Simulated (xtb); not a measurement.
C2H2F, charge -1, quintet, geometry from GFN2-xTB of the parent state (a higher spin typed on purpose: for a closed-shell molecule this is an excited state).

Input for xtb:
```
$ xtb mol.xyz --gfn 0 --chrg -1 --uhf 4 --json

# file mol.xyz
5

C      0.02235176     0.64734323    -0.01980650
C      1.14806260    -0.07296494    -0.02704209
F     -1.15423518    -0.30467257     0.03842180
H      1.26753555    -1.17115514     0.00255423
H      2.09809485     0.46693855    -0.06725891
```

Problem. What is the computed total energy (xtb with GFN0-xTB)?

Solution. -10.1157 Eh

Problem. What partial charges in atom order does GFN0-xTB give?

Solution. C1 -0.31, C2 -0.32, F3 -0.31, H4 -0.02, H5 -0.04
